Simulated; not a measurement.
A made-up structure of C₂H₄OS, singlet:

C1  (-0.020, 0.843, -0.163)
C2  (0.365, -0.350, 0.022)
O3  (1.542, -0.801, -0.155)
S4  (-1.144, -1.051, 0.507)
H5  (0.944, 1.306, -0.011)
H6  (-0.859, 1.216, 0.571)
H7  (-0.426, 0.876, -1.252)
H8  (-0.401, -2.039, 0.480)
(Å)

It is relaxed with PBE-D4/def2-SVP and then PBE0-D4/def2-TZVP. Atoms count as bonded within 1.22 times the sum of their covalent radii (H–H: 0.88 Å). The end point is not checked to be a true minimum.

Problem. Does its bonding change? (Judge from chemistry; the calculation decides.)

Solution. The calculation gives: No: no bond forms or breaks.

Where it ends: The first stage lowers the energy by 3.18 eV in 8 steps. It ends as C₂H₄OS (CC(=O)S):
```tsv
atom	x (Å)	y (Å)	z (Å)
C1	0.0136	1.0341	-0.2096
C2	0.3262	-0.4135	0.0412
O3	1.4067	-0.9064	-0.1070
S4	-1.1075	-1.3514	0.5592
H5	0.9259	1.6198	-0.1048
H6	-0.7602	1.4055	0.4632
H7	-0.3525	1.1346	-1.2352
H8	-0.4522	-2.5228	0.5930
```

For scale, one of the runs: PBE0-D4/def2-TZVP relaxation, 154 basis functions, launched by `dft run in.yaml --threads 2 --pin off --events-out ev --progress --plain --max-ram 4352MiB`. The run took about 43 s on 2 CPU threads of an Arm Neoverse V2 (shared host).
